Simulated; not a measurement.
A run for the program: U-CCSD(T)/cc-pVDZ on CH4 (SMILES C), a point of a bond scan (R = 1.906 Å).

Input:
```yaml
crystal:
  periodic: [false, false, false]
  atoms:
    - {symbol: C, position_ang: [0.00000000, 0.00000000, 0.00000000]}
    - {symbol: H, position_ang: [-1.24253960, -0.47847396, -1.36393703]}
    - {symbol: H, position_ang: [0.12630460, 1.08176828, 0.01282702]}
    - {symbol: H, position_ang: [-0.37572555, -0.33314761, 0.96653142]}
    - {symbol: H, position_ang: [0.95944358, -0.47520698, -0.19996584]}
basis:
  gaussian:
    orbitals: cc-pVDZ
correlation: {method: ccsd_t, electrons: outside_noble_gas}
scf: {omitted_lower_state_checks: [cluster_reference]}
magnetization: {spin_polarized: true, initial_magnetization: 0}
```

Question: Give the final energy of this run.

Answer: -40.2725 hartree (reference determinant -40.0781, T1 diagnostic 0.093). Its determinant has ⟨S²⟩ = 0.53, a mixture of spin states.
